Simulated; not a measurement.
# BN (boron nitride): levels of theory compared

We compute a comparison of 6 runs (U-r2SCAN0/3-21G, U-wB97M-V/3-21G, UHSE06/6-31G, UCCSDT(Q)/6-31G, UCCSDTQ/6-31G, UCCSD/6-31G) of BN (boron nitride). 

The calculation is run with an electronic-structure code.

66 further runs of the same task are left out: 66 set aside as unsound or not needed.

### 1 Starting point

BN has 2 atoms, charge 0, and is taken as a triplet. SMILES: `B#N`. The N2–B1 distance was set to 1.585 Å, away from the relaxed value.

Bond lengths: B1–N2 1.585 Å.

### 2 A single-point energy at U-r2SCAN0/3-21G (run 1)

Contents of in.yaml:

```yaml
crystal:
  periodic: [false, false, false]
  atoms:
    - {symbol: B, position_ang: [0.000000, 0.000000, -0.317070]}
    - {symbol: "N", position_ang: [0.000000, 0.000000, 1.268430]}
basis:
  gaussian:
    orbitals: 3-21G.json
magnetization:
  spin_polarized: true
  initial_magnetization: 2
hamiltonian:
  xc: {name: r2SCAN0}
accuracy: high
```

The basis set 3-21G is read from a file made from the Basis Set Exchange's data (not shown).

The run is started by

```console
$ dft run in.yaml --threads 1 --pin off --max-ram 2610MiB --events-out events.jsonl --progress --plain --runs-dir runs
```

Log:

```text
Warning: RAYON_NUM_THREADS=1 ignored (pool sized by the plan → 1); use --threads N
Functional definition: r2SCAN0
  name "r2SCAN0"
  parameter a = 0.25
  parameter k0 = 0.174
  parameter k1 = 0.065
  parameter a1 = 4.9479
  exchange = (1 - a)*r2scan_x(k0 = k0, k1 = k1, a1 = a1) + a*exact_x
  correlation = r2scan_c
393 factors; integrals over basis functions are off by at most 3.5e-9 eV
mean field evaluation 1: about -2144.2632 eV, gradient 1.9e1 eV
mean field evaluation 2: about -2123.4125 eV, gradient 6.2e1 eV
mean field evaluation 4: about -2146.4025 eV, gradient 5.7e-1 eV
mean field evaluation 8: about -2146.4106 eV, gradient 5.0e-2 eV
mean field evaluation 16: about -2146.4110 eV, gradient 1.3e-3 eV
mean field evaluation 32: about -2146.0918 eV, gradient 4.2e0 eV
mean field -2146.41099872 eV, -78.8791493134 hartree, gradient 6.3e-8 eV, S^2 2.030032; 3 other end points of the search recorded, 0 dependent functions left out
reference -2146.41099933 eV, -78.8791493359 hartree; 7, 5 occupied and 11, 13 virtual orbitals, 393 factors
Total energy: -2146.41099933 eV, -78.8791493359 hartree
```

Run time: 1 s. Hardware: 1 thread of AMD EPYC 9R45 (Zen 5), shared host; peak memory 0.16 GiB.

### 3 A single-point energy at U-wB97M-V/3-21G (run 2)

Contents of molecule.yaml:

```yaml
crystal:
  periodic: [false, false, false]
  atoms:
    - {symbol: B, position_ang: [0.000000, 0.000000, -0.317070]}
    - {symbol: "N", position_ang: [0.000000, 0.000000, 1.268430]}
basis:
  gaussian:
    orbitals: 3-21G.json
magnetization:
  spin_polarized: true
  initial_magnetization: 2
accuracy: high
hamiltonian:
  xc: {name: wB97M-V}
```

The basis set 3-21G is read from a file made from the Basis Set Exchange's data (not shown).

The run is started by

```console
$ dft run molecule.yaml --threads 1 --pin off --max-ram 2610MiB --events-out events.jsonl --progress --plain --runs-dir runs
```

Log, shortened:

```text
Warning: RAYON_NUM_THREADS=1 ignored (pool sized by the plan → 1); use --threads N
Functional definition: wB97M-V
  name "wB97M-V"
[...]
  gx(w, u) = 1 - cx + cx01*u + cx10*w
  gss(w, u) = css00 + css04*u^4 + css10*w + css20*w^2 + css43*w^4*u^3
  gos(w, u) = cos00 + cos10*w + (cos20 + cos21*u)*w^2 + (cos60 + cos61*u)*w^6
[...]
      + integral(e_c_pw_mod_opposite_spin*gos(b97_w_opposite, b97_u_opposite)) + vv10(b, c)
393 factors; integrals over basis functions are off by at most 3.5e-9 eV
143 factors; integrals over basis functions are off by at most 1.4e-9 eV
[...]
mean field -2147.21445700 eV, -78.9086758606 hartree, gradient 2.5e-9 eV, S^2 2.010444; 1 other end points of the search recorded, 0 dependent functions left out
reference -2147.21445907 eV, -78.9086759365 hartree; 7, 5 occupied and 11, 13 virtual orbitals, 393 factors
Total energy: -2147.21445907 eV, -78.9086759365 hartree
```

Run time: 3.3 s. Hardware: 1 thread of AMD EPYC 9R45 (Zen 5), shared host; peak memory 0.27 GiB.

Runs 3 to 4 aren't shown in full; the table further down has their settings and results.

### 4 A single-point energy at UCCSDTQ/6-31G (run 5)

Contents of input.yaml:

```yaml
crystal:
  periodic: [false, false, false]
  atoms:
    - {symbol: B, position_ang: [0.000000, 0.000000, -0.317070]}
    - {symbol: N, position_ang: [0.000000, 0.000000, 1.268430]}
basis:
  gaussian:
    orbitals: 6-31G
magnetization:
  spin_polarized: true
  initial_magnetization: 2
correlation:
  method: ccsdtq
  frozen_orbitals: {B: 1, "N": 1}
accuracy: high
scf:
  omitted_lower_state_checks: [cluster_reference, increment]
```

The run is started by

```console
$ dft run input.yaml --threads 1 --pin off --max-ram 2610MiB --events-out events.jsonl --progress --plain --runs-dir runs
```

Log:

```text
Warning: RAYON_NUM_THREADS=1 ignored (pool sized by the plan → 1); use --threads N
[... 19 lines left out ...]
2 core orbitals not correlated: weight in the atoms' cores, before any rotation towards them, 1.000 or more for the frozen orbitals, at most 0.000 for the correlated occupied ones
[... 73 lines left out ...]
Total energy: -2151.31343868 eV, -79.0593106587 hartree
Checks for a lower state left out: cluster_reference, increment
```

Run time: 20 s. Hardware: 1 thread of AMD EPYC 9R45 (Zen 5), shared host; peak memory 0.28 GiB.

### 5 A single-point energy at UCCSD/6-31G (run 6)

Contents of in.yaml:

```yaml
crystal:
  periodic: [false, false, false]
  atoms:
    - {symbol: B, position_ang: [0.000000, 0.000000, -0.317070]}
    - {symbol: N, position_ang: [0.000000, 0.000000, 1.268430]}
basis:
  gaussian:
    orbitals: 6-31G
magnetization:
  spin_polarized: true
  initial_magnetization: 2
correlation:
  method: ccsd
  frozen_orbitals: {B: 1, "N": 1}
accuracy: high
scf:
  omitted_lower_state_checks: [cluster_reference, increment]
```

The run is started by

```console
$ dft run in.yaml --threads 1 --pin off --max-ram 2610MiB --events-out events.jsonl --progress --plain --runs-dir runs
```

Log:

```text
Warning: RAYON_NUM_THREADS=1 ignored (pool sized by the plan → 1); use --threads N
[... 19 lines left out ...]
2 core orbitals not correlated: weight in the atoms' cores, before any rotation towards them, 1.000 or more for the frozen orbitals, at most 0.000 for the correlated occupied ones
[... 45 lines left out ...]
Total energy: -2151.20663555 eV, -79.0553857162 hartree
Checks for a lower state left out: cluster_reference, increment
```

It took 0.28 s on 1 thread of AMD EPYC 9R45 (Zen 5), shared host.

### 6 The series

```
run            level  frozen core orbitals  energy (Eh)   ⟨S²⟩  wall time
  1  U-r2SCAN0/3-21G                     –   -78.879149  2.030        1 s
  2  U-wB97M-V/3-21G                     –   -78.908676  2.010      3.3 s
  3     UHSE06/6-31G                     –   -79.247898  2.011     0.46 s
  4  UCCSDT(Q)/6-31G                     2   -79.059267  2.378      1.3 s
  5    UCCSDTQ/6-31G                     2   -79.059311  2.378       20 s
  6      UCCSD/6-31G                     2   -79.055386  2.378     0.28 s
```

### 7 Summary of results

| quantity | value |
| --- | --- |
| run 6: total energy | -79.05539 Eh |
| run 6: correlation energy (2 core orbitals frozen) | -112.8 mEh |
| run 6: ⟨S²⟩ of the reference determinant | 2.378 |
| run 6: T1 diagnostic | 0.160 |

**Reading.** Totals of different functionals can't be ranked against each other. Spin contamination of the reference: run 4 ⟨S²⟩ = 2.38, run 5 ⟨S²⟩ = 2.38, run 6 ⟨S²⟩ = 2.38. All runs together took 26 s, the longest 20 s.
